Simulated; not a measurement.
The pair A = HF (SMILES F) (first 2 atoms), B = CH4 (SMILES C); geometry from B3LYP-D3(BJ)/def2-TZVP.
(charge 0, multiplicity 1):
```
atom    x (Å)    y (Å)    z (Å)
----  -------  -------  -------
F     -0.3093  -0.0240  -0.3173
H     -0.2490  -0.0113   0.6076
C     -0.0413  -0.0322   2.8911
H     -0.2445   0.9842   2.5513
H      0.0362  -0.0256   3.9767
H     -0.8561  -0.6979   2.6042
H      0.9016  -0.3884   2.4751
```

Correlated levels freeze the cores.

Programs: an electronic-structure code with Gaussian orbitals. Values without a source in brackets are computed.

Total energies (hartree), monomers frozen at their geometry in the pair:

```tsv
structure	MP2/aug-cc-pVDZ	MP2/aug-cc-pVTZ	CCSD(T)/aug-cc-pVDZ
AB	-140.6262836	-140.7582065	-140.6620784
A in the pair's basis	-100.2564777	-100.3412561	-100.2644381
B in the pair's basis	-40.3681272	-40.4145154	-40.3959790
A	-100.2557985	-100.3408624	-100.2636318
B	-40.3674725	-40.4143357	-40.3953347
```

Q: Work out the interaction energy without and with the counterpoise correction, and the superposition error, for each level.

A: 
E(AB) − E(A) − E(B), times 627.509 kcal/mol, with the monomers in their own basis and then in the pair's basis:
- MP2/aug-cc-pVDZ: -1.89 uncorrected, -1.05 corrected; the monomers gain 0.84 kcal/mol from borrowed functions
- MP2/aug-cc-pVTZ: -1.89 uncorrected, -1.53 corrected; the monomers gain 0.36 kcal/mol from borrowed functions
- CCSD(T)/aug-cc-pVDZ: -1.95 uncorrected, -1.04 corrected; the monomers gain 0.91 kcal/mol from borrowed functions
